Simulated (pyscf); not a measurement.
Routes from acetylene (HC≡CH) + allene (H₂C=C=CH₂)

Candidate steps break at most two bonds and form at most two. Each was searched with GFN2-xTB (tblite) first. PySCF, gas phase, ωB97X-D3(BJ)/def2-SVP geometries. Correlated levels are frozen-core, on RHF or UHF. ΔMP2 is the change of the MP2 total energy from the triple- to the quadruple-zeta basis. Energies: CCSD(T)/def2-TZVPP + ΔMP2(QZVPP), kJ/mol, from the separated reactants, singlet surface.

| products | type | ΔE‡ | ΔE | ΔG‡ 298 K | ΔG‡ 900 K | ν‡ (cm⁻¹) |
|---|---|---|---|---|---|---|
| cyclic C₅H₆ (SMILES C=C1C=CC1) | cycloaddition | 130.3 | -185.3 | 168.3 | 246.6 | 370i |
| HC≡C–CH₂–CH=CH₂ | addition across a multiple bond or ene-type step | 137.3 | -156.5 | 173.6 | 259.9 | 944i |

Plain bond fissions and candidates not yet searched are not listed, and one of them may be faster. Each barrier is that of the saddle found; lower ones may exist. The cycloaddition saddle was found with closed-shell orbitals, which are unstable to symmetry breaking there. Its barrier is therefore uncertain, a diradical path may lie elsewhere, and the order of the two routes is not settled by these values. The CCSD(T) − MP2 part came from the unnamed code, without density fitting, on the same reference.
